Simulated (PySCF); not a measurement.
# [PH4]+ (phosphonium) at FCI/STO-6G

What is the energy change on altering one bond length of [PH4]+ (phosphonium) at FCI/STO-6G? Input form: a Python script.

The calculation is run with PySCF 2.14.0.

15 further runs of the same task are left out: 2 that didn't finish, 13 set aside as unsound or not needed.

## 1. Starting point

[PH4]+ has 5 atoms, charge +1, and is taken as a singlet. SMILES: `[PH4+]`. The coordinates come from a GFN2-xTB relaxation.

Bond lengths: P1–H2 1.375 Å, P1–H3 1.375 Å, P1–H4 1.375 Å, P1–H5 1.375 Å. Angles: H2–P1–H3 109.5°, H2–P1–H4 109.5°, H2–P1–H5 109.5°, H3–P1–H4 109.5°, H3–P1–H5 109.5°, H4–P1–H5 109.5°.

## 2. A single-point energy at FCI/STO-6G

The input, input.py:

```python
from pyscf import gto, scf, mcscf
from pyscf import fci

mol = gto.M(
    atom='''
P     -0.000020     0.000000     0.000050
H      1.357460    -0.061330     0.210450
H     -0.617320    -1.016050     0.691010
H     -0.261860    -0.133750    -1.343340
H     -0.478250     1.211140     0.441830
''',
    max_memory=1860,
    charge=1,
    verbose=3,
    basis='sto-6g',
)

mf = scf.RHF(mol)
mf.conv_tol = 1e-10
mf.kernel()
if not mf.converged:
    mf = mf.newton().run(mf.mo_coeff, mf.mo_occ)

cas = mcscf.CASCI(mf, mf.mo_coeff.shape[-1] - 5, (mol.nelec[0] - 5, mol.nelec[1] - 5))  # full CI above the frozen core
cas.fcisolver = fci.direct_spin0.FCI(mol)  # even spin states alone
cas.kernel()
print('<S^2> = %.4f' % cas.fcisolver.spin_square(cas.ci, cas.ncas, cas.nelecas)[0])
etot = cas.e_tot
print('E = %.10f Eh' % etot)
```

Launch:

```console
$ OMP_NUM_THREADS=1 python input.py
```

Standard output:

```text
converged SCF energy = -341.662807871712
CASCI E = -341.733844958864  E(CI) = -17.4948947711063  S^2 = 0.0000000
<S^2> = 0.0000
E = -341.7338449589 Eh
```

Run time: 0.76 s. Hardware: 1 thread of Arm Neoverse V1, shared host; peak memory 0.15 GiB.

## 3. The distorted shape, same level

The input, calc.py:

```python
from pyscf import gto, scf, mcscf
from pyscf import fci

mol = gto.M(
    atom=[
    ('P', (0.052343, 0.026747, 0.268701)),
    ('H', (1.409823, -0.034583, 0.479101)),
    ('H', (-0.564957, -0.989303, 0.959661)),
    ('H', (-0.261860, -0.133750, -1.343340)),
    ('H', (-0.425887, 1.237887, 0.710481)),
],
    basis='sto-6g',
    charge=1,
    max_memory=1860,
    verbose=3,
)

mf = scf.RHF(mol)
mf.conv_tol = 1e-10
mf.kernel()
if not mf.converged:
    mf = mf.newton().run(mf.mo_coeff, mf.mo_occ)

cas = mcscf.CASCI(mf, mf.mo_coeff.shape[-1] - 5, (mol.nelec[0] - 5, mol.nelec[1] - 5))  # full CI above the frozen core
cas.fcisolver = fci.direct_spin0.FCI(mol)  # even spin states alone
cas.kernel()
print('<S^2> = %.4f' % cas.fcisolver.spin_square(cas.ci, cas.ncas, cas.nelecas)[0])
etot = cas.e_tot
print('E(%s) = %.9f' % ('FCI', etot))
```

Launch:

```console
$ OMP_NUM_THREADS=1 python calc.py
```

Standard output:

```text
converged SCF energy = -341.630431774698
CASCI E = -341.712001525364  E(CI) = -17.0873307135640  S^2 = 0.0000000
<S^2> = 0.0000
E(FCI) = -341.712001525
```

Wall time 0.74 s (1 thread of Arm Neoverse V1, shared host); peak memory 0.15 GiB.

## 4. Outcome

At FCI/STO-6G, 5 core orbitals frozen:

```
                                                         quantity          value
                                        first shape: total energy  -341.73384 Eh
                 first shape: HOMO energy (Hartree–Fock orbitals)      -22.62 eV
                 first shape: LUMO energy (Hartree–Fock orbitals)        4.78 eV
               first shape: HOMO–LUMO gap (Hartree–Fock orbitals)       27.40 eV
         first shape: correlation energy (5 core orbitals frozen)      -71.0 mEh
                                    distorted shape: total energy  -341.71200 Eh
             distorted shape: HOMO energy (Hartree–Fock orbitals)      -20.62 eV
             distorted shape: LUMO energy (Hartree–Fock orbitals)        0.93 eV
           distorted shape: HOMO–LUMO gap (Hartree–Fock orbitals)       21.55 eV
     distorted shape: correlation energy (5 core orbitals frozen)      -81.6 mEh
energy change with the P1–H4 bond stretched from 1.375 to 1.650 Å       0.594 eV
```

In words: With the P1–H4 bond stretched from 1.375 to 1.650 Å the energy rises by 0.59 eV (57.3 kJ/mol). The first shape isn't relaxed at this level, so the change isn't measured from a minimum. The minimal basis adds a large error of its own.
